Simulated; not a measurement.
Born–Oppenheimer molecular dynamics of C$_{3}$H$_{7}$FS (12 atoms, charge 0, multiplicity 1). It starts from a relaxed structure.

Theory: RKS PBE0-D4/STO-3G.

```
ensemble                      : NVE (velocity Verlet)
time step                     : 1 fs
steps asked                   : 600
starting velocities drawn for : 50 K
seed                          : 732598
```

Frames 2 fs apart, positions in Å, forces in eV/Å.

Velocities at 260.0 fs (Å/ps):

```
C -0.89 1.54 -1.65
S -0.03 -0.32 0.77
C 0.34 0.83 -0.03
C 0.50 -0.23 0.10
F -0.81 -0.34 -0.89
H 1.96 -2.25 3.52
H 8.22 -1.72 5.83
H 8.35 -8.01 2.59
H -2.86 2.32 5.91
H 8.26 1.21 -2.42
H -5.53 3.06 -8.10
H -1.62 -3.52 3.67
```

```xyz
12
Properties=species:S:1:pos:R:3:forces:R:3 time_fs=260.0 energy_less_start_eV=0.031 T=27
C -1.275 1.278 -0.191 -0.14 -0.23 -0.01
S -0.722 0.523 1.347 0.20 -0.21 0.43
C 0.856 -0.207 0.729 -0.22 0.48 0.35
C 0.644 -1.320 -0.328 0.30 0.19 -0.21
F 1.697 0.786 0.201 -0.02 -0.19 0.17
H -0.461 1.873 -0.626 -0.13 0.00 -0.24
H -1.628 0.515 -0.910 0.12 0.40 0.01
H -2.114 1.943 0.057 0.07 -0.01 -0.17
H 1.317 -0.674 1.642 -0.01 0.17 -0.27
H 0.212 -0.914 -1.252 -0.11 -0.05 0.09
H 0.001 -2.100 0.083 -0.09 -0.22 -0.05
H 1.629 -1.728 -0.572 0.05 -0.32 -0.11
12
Properties=species:S:1:pos:R:3:forces:R:3 time_fs=262.0 energy_less_start_eV=0.038 T=21
C -1.277 1.281 -0.194 0.74 -0.55 0.40
S -0.722 0.523 1.349 0.16 -0.14 0.30
C 0.856 -0.205 0.730 -0.32 0.35 0.37
C 0.646 -1.320 -0.328 0.29 0.11 -0.17
F 1.695 0.786 0.200 0.04 -0.12 0.14
H -0.459 1.869 -0.624 -0.08 0.10 -0.27
H -1.611 0.518 -0.900 -0.14 0.05 -0.38
H -2.100 1.930 0.060 -0.60 0.51 -0.06
H 1.311 -0.666 1.648 0.04 0.13 -0.29
H 0.227 -0.913 -1.255 -0.12 0.01 0.03
H -0.012 -2.098 0.066 -0.06 -0.16 0.01
H 1.627 -1.741 -0.567 0.04 -0.28 -0.07
12
Properties=species:S:1:pos:R:3:forces:R:3 time_fs=264.0 energy_less_start_eV=0.027 T=29
C -1.276 1.282 -0.196 0.62 -0.24 0.64
S -0.722 0.522 1.351 0.09 -0.05 0.16
C 0.855 -0.202 0.732 -0.44 0.25 0.06
C 0.648 -1.320 -0.329 0.22 -0.27 -0.09
F 1.694 0.784 0.198 0.10 0.00 0.09
H -0.460 1.869 -0.632 -0.06 0.14 -0.18
H -1.598 0.523 -0.904 -0.28 -0.13 -0.48
H -2.106 1.934 0.060 -0.35 0.29 -0.16
H 1.307 -0.653 1.643 0.19 -0.05 0.00
H 0.236 -0.911 -1.257 -0.09 0.05 -0.03
H -0.027 -2.102 0.049 0.12 0.10 -0.01
H 1.626 -1.765 -0.564 -0.13 -0.09 0.00
12
Properties=species:S:1:pos:R:3:forces:R:3 time_fs=266.0 energy_less_start_eV=0.018 T=36
C -1.274 1.282 -0.196 -0.17 0.07 0.32
S -0.722 0.521 1.353 -0.01 0.05 0.03
C 0.853 -0.197 0.733 -0.37 0.06 -0.19
C 0.651 -1.320 -0.329 0.06 -0.40 -0.11
F 1.692 0.783 0.197 0.14 0.12 0.04
H -0.464 1.873 -0.646 -0.10 0.08 -0.01
H -1.595 0.524 -0.925 -0.16 0.14 -0.05
H -2.124 1.948 0.053 0.37 -0.29 -0.31
H 1.310 -0.642 1.639 0.24 -0.17 0.20
H 0.243 -0.907 -1.260 0.01 0.03 0.01
H -0.038 -2.102 0.032 0.15 0.22 0.04
H 1.621 -1.792 -0.561 -0.17 0.09 0.04
12
Properties=species:S:1:pos:R:3:forces:R:3 time_fs=268.0 energy_less_start_eV=0.021 T=34
C -1.272 1.282 -0.195 -0.44 0.01 -0.27
S -0.721 0.520 1.355 -0.12 0.14 -0.09
C 0.850 -0.193 0.735 -0.02 -0.30 -0.10
C 0.654 -1.322 -0.331 -0.14 -0.13 -0.17
F 1.691 0.783 0.196 0.14 0.21 -0.01
H -0.472 1.881 -0.661 -0.10 -0.01 0.17
H -1.599 0.531 -0.947 0.01 0.36 0.38
H -2.130 1.953 0.035 0.51 -0.41 -0.20
H 1.322 -0.637 1.641 0.06 -0.08 0.03
H 0.250 -0.902 -1.263 0.10 -0.01 0.06
H -0.043 -2.095 0.017 -0.03 0.09 0.17
H 1.609 -1.816 -0.557 0.03 0.15 0.02
12
Properties=species:S:1:pos:R:3:forces:R:3 time_fs=270.0 energy_less_start_eV=0.026 T=30
C -1.271 1.282 -0.195 0.05 -0.21 -0.50
S -0.721 0.519 1.358 -0.22 0.21 -0.21
C 0.846 -0.189 0.736 0.39 -0.63 0.06
C 0.657 -1.324 -0.333 -0.28 0.16 -0.06
F 1.691 0.782 0.195 0.11 0.27 -0.03
H -0.483 1.889 -0.671 0.01 -0.05 0.24
H -1.602 0.549 -0.956 0.04 0.09 0.34
H -2.118 1.943 0.010 -0.09 0.05 0.13
H 1.337 -0.635 1.644 -0.17 0.04 -0.21
H 0.261 -0.897 -1.263 0.10 -0.02 -0.01
H -0.049 -2.084 0.009 -0.19 -0.07 0.25
H 1.600 -1.835 -0.553 0.25 0.14 0.00
12
Properties=species:S:1:pos:R:3:forces:R:3 time_fs=272.0 energy_less_start_eV=0.044 T=17
C -1.270 1.282 -0.196 0.44 -0.13 -0.18
S -0.721 0.519 1.360 -0.29 0.26 -0.31
C 0.844 -0.188 0.737 0.58 -0.70 -0.07
C 0.659 -1.326 -0.335 -0.35 0.12 0.18
F 1.690 0.782 0.194 0.08 0.29 -0.04
H -0.493 1.894 -0.671 0.23 0.00 0.19
H -1.604 0.571 -0.953 -0.05 -0.46 -0.07
H -2.110 1.935 -0.010 -0.55 0.42 0.40
H 1.345 -0.632 1.640 -0.23 0.02 -0.16
H 0.275 -0.893 -1.264 0.05 0.00 -0.12
H -0.062 -2.075 0.009 -0.09 -0.01 0.15
H 1.599 -1.848 -0.548 0.20 0.17 0.04
12
Properties=species:S:1:pos:R:3:forces:R:3 time_fs=274.0 energy_less_start_eV=0.043 T=18
C -1.268 1.281 -0.198 -0.09 0.28 0.15
S -0.722 0.518 1.361 -0.30 0.27 -0.38
C 0.844 -0.188 0.738 0.49 -0.51 -0.44
C 0.660 -1.328 -0.336 -0.34 -0.02 0.32
F 1.690 0.783 0.193 0.04 0.27 -0.02
H -0.495 1.900 -0.664 0.33 0.02 0.09
H -1.608 0.576 -0.952 -0.02 -0.58 -0.20
H -2.119 1.942 -0.015 -0.11 0.09 0.36
H 1.345 -0.628 1.630 -0.09 -0.13 0.15
H 0.291 -0.888 -1.269 0.01 -0.03 -0.11
H -0.079 -2.066 0.015 0.13 0.12 -0.02
H 1.605 -1.854 -0.541 -0.03 0.21 0.10
12
Properties=species:S:1:pos:R:3:forces:R:3 time_fs=276.0 energy_less_start_eV=0.036 T=23
C -1.266 1.281 -0.200 -0.74 0.39 0.02
S -0.722 0.518 1.362 -0.24 0.23 -0.41
C 0.845 -0.191 0.737 0.33 -0.28 -0.61
C 0.660 -1.329 -0.337 -0.27 0.14 0.24
F 1.689 0.784 0.191 0.01 0.20 0.03
H -0.485 1.906 -0.653 0.16 -0.10 0.05
H -1.612 0.560 -0.958 0.19 -0.10 0.15
H -2.133 1.951 -0.007 0.48 -0.37 0.16
H 1.341 -0.629 1.626 0.03 -0.21 0.32
H 0.308 -0.885 -1.278 0.00 -0.11 0.04
H -0.090 -2.053 0.020 0.18 0.06 -0.11
H 1.610 -1.853 -0.531 -0.14 0.15 0.12
12
Properties=species:S:1:pos:R:3:forces:R:3 time_fs=278.0 energy_less_start_eV=0.028 T=29
C -1.267 1.282 -0.201 -0.50 0.05 -0.09
S -0.723 0.519 1.363 -0.14 0.17 -0.44
C 0.847 -0.194 0.735 0.27 -0.16 -0.31
C 0.658 -1.330 -0.336 -0.13 0.48 0.12
F 1.689 0.786 0.190 -0.02 0.09 0.08
H -0.470 1.909 -0.640 -0.11 -0.24 0.04
H -1.609 0.540 -0.958 0.31 0.34 0.39
H -2.130 1.948 0.007 0.39 -0.31 0.03
H 1.338 -0.637 1.633 -0.03 -0.08 0.07
H 0.324 -0.886 -1.286 -0.03 -0.13 0.12
H -0.096 -2.038 0.021 0.02 -0.17 -0.08
H 1.611 -1.846 -0.516 -0.03 -0.04 0.08
12
Properties=species:S:1:pos:R:3:forces:R:3 time_fs=280.0 energy_less_start_eV=0.024 T=32
C -1.269 1.284 -0.203 0.39 -0.37 0.24
S -0.725 0.519 1.363 0.00 0.09 -0.45
C 0.850 -0.198 0.732 0.16 -0.05 0.12
C 0.657 -1.329 -0.336 0.01 0.54 0.16
F 1.689 0.788 0.189 -0.03 -0.02 0.14
H -0.458 1.902 -0.626 -0.20 -0.19 -0.05
H -1.595 0.532 -0.944 0.13 0.25 0.11
H -2.114 1.934 0.022 -0.24 0.18 0.02
H 1.334 -0.648 1.642 -0.11 0.09 -0.27
H 0.340 -0.892 -1.290 -0.10 -0.06 0.02
H -0.101 -2.030 0.020 -0.07 -0.28 -0.05
H 1.610 -1.841 -0.498 0.07 -0.20 0.01
12
Properties=species:S:1:pos:R:3:forces:R:3 time_fs=282.0 energy_less_start_eV=0.035 T=24
C -1.269 1.284 -0.203 0.77 -0.37 0.91
S -0.726 0.520 1.363 0.14 -0.01 -0.41
C 0.854 -0.202 0.729 -0.13 0.21 0.26
C 0.655 -1.327 -0.334 0.10 0.14 0.23
F 1.688 0.789 0.188 -0.03 -0.10 0.18
H -0.453 1.889 -0.614 -0.05 0.07 -0.21
H -1.577 0.533 -0.927 -0.18 -0.16 -0.40
H -2.106 1.926 0.039 -0.51 0.39 -0.07
H 1.327 -0.655 1.642 -0.02 0.11 -0.27
H 0.351 -0.900 -1.294 -0.14 0.04 -0.11
H -0.108 -2.032 0.016 0.05 -0.13 -0.08
H 1.611 -1.843 -0.480 -0.02 -0.19 -0.04
```

Of the whole run (600 fs, mean temperature of the second half 25 K): The conserved energy stayed within 0.14 meV per atom of its start (net change 0.075 meV per atom), so the integration is sound. The temperature averaged 0.50 of the 50 K drawn at the start: a run that starts near a minimum puts about half its kinetic energy into the potential. A run of 0.6 ps of so small a system gives no equilibrium averages. Limits of this set-up: minimal basis.

Run time: 17 min on 1 thread of Arm Neoverse V1, on a shared host, peak memory 0.089 GiB.
